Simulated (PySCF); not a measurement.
An unknown is described by computed data only.

Formula: C3H6ClF.

- Polarisability: 53.7 au [PBE0/def2-SVPD]
- 1H NMR: chemical shifts (computed TMS as zero) by class: 1.80 (6 H) ppm [GIAO PBE/pcSseg-2]
- NMR, other nuclei: isotropic shieldings of nuclei other than C and H, by class: 261 (1 F), 582 (1 Cl) ppm [GIAO PBE/pcSseg-2]
- Rotational structure: rotational constants A, B, C: 4.865, 3.156, 3.035 GHz [PBE0-D3(BJ)/def2-SVP]
- Triplet: lowest triplet excitation (Tamm–Dancoff): 6.58 eV [TDA PBE0/def2-SVPD]
- 13C NMR: chemical shifts (computed TMS as zero) by class: 127.6 (1 C), 35.1 (2 C) ppm [GIAO PBE/pcSseg-2]
- XPS: Cl2p3/2 205.9, C1s 291.4 (×2), C1s 294.7, F1s 692.8, Cl1s 2828.5 eV [ΔSCF SCAN, pcX-2 on the ionised atom, pcseg-1 elsewhere, spin-free X2C, 2p3/2 from a spin–orbit splitting computed afterwards within the 2p shell]

Gas-phase values; electronic properties from PySCF, density fitting. Levels stand in brackets. Isolated species at its PBE0-D3(BJ)/def2-SVP geometry, gas phase. Each NMR value is the plain mean over a class of atoms that symmetry, rotation or inversion makes alike.

Question: What is the compound? Reason from the data.

Answer: Numbering: `[CH3:1][C:2]([CH3:3])([F:4])[Cl:5]`. Its formula, C3H6ClF, gives 0 degrees of unsaturation, so no ring and no π bond. 3 carbons fall into 2 classes; from least to most shielded: sp3 C–F carbon [C2] (127.6 ppm), methyl carbon [C1/C3] (35.1 ppm, 2 C). All hydrogens form one class (1.80 ppm): methyl hydrogen. The other shieldings belong to: 261 ppm, alkyl fluorine [F4]; 582 ppm, chlorine on a fluorinated carbon [Cl5]. The core levels belong to: Cl2p3/2 205.9 eV, chlorine on a fluorinated carbon [Cl5]; C1s 291.4 eV, methyl carbon [C1/C3]; C1s 294.7 eV, sp3 C–F carbon [C2]; F1s 692.8 eV, alkyl fluorine [F4]; Cl1s 2828.5 eV, chlorine on a fluorinated carbon [Cl5]. The optimised geometry has point group Cs and is an asymmetric top. Structure: 2,2-chlorofluoropropane, `CC(C)(F)Cl`. Computed isomers that give other values at the same levels: `FCCCCl` (13C chemical shifts (computed TMS as zero) by class: 84.2 (1 C), 48.0 (1 C), 39.6 (1 C) ppm). The assignments are read from this structure; whether some other isomer fits the data as well wasn't checked.

Run times: 5 timed runs behind this (inputs of 11 atoms) took 27 to 46 s of wall time each (median 40 s), on one thread (processor not recorded). Of these: PBE0-D3(BJ)/def2-SVP geometry optimisation, 27 s; PBE/pcSseg-2 NMR shielding (2 runs), 40 s each; TDDFT PBE0/def2-SVPD, 46 s. Each time covers all that its run computed.
